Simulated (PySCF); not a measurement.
Zinc-blende MgTe (metastable phase), treated with Hartree–Fock (GTH pseudopotentials, Gaussian basis, DZ basis; PySCF).

The same calculation (at the measured cell, 33.076 Å³/atom) with different numerical settings:

```json
[
 {"run": "1", "k mesh": "2×2×2", "gap on the mesh (eV)": "9.574", "total energy (eV/atom)": "-967.9877"},
 {"run": "2", "k mesh": "3×3×3", "gap on the mesh (eV)": "9.275", "total energy (eV/atom)": "-968.0844"},
 {"run": "3", "k mesh": "4×4×4", "gap on the mesh (eV)": "8.890", "total energy (eV/atom)": "-968.0601"}
]
```

In the column total energy (eV/atom) the first row differs from the last by +0.0724 and the next to last by -0.0243.

The gaps aren't all of one kind: the 2×2×2 and 4×4×4 meshes hold the X point, where their lowest empty level lies, and give the indirect Γ–X gap. The 3×3×3 mesh misses X and gives the direct gap at Γ.

The last row is no converged limit: the gap still changes clearly with the mesh, and the small basis stays fixed.

Spin–orbit coupling is not included.
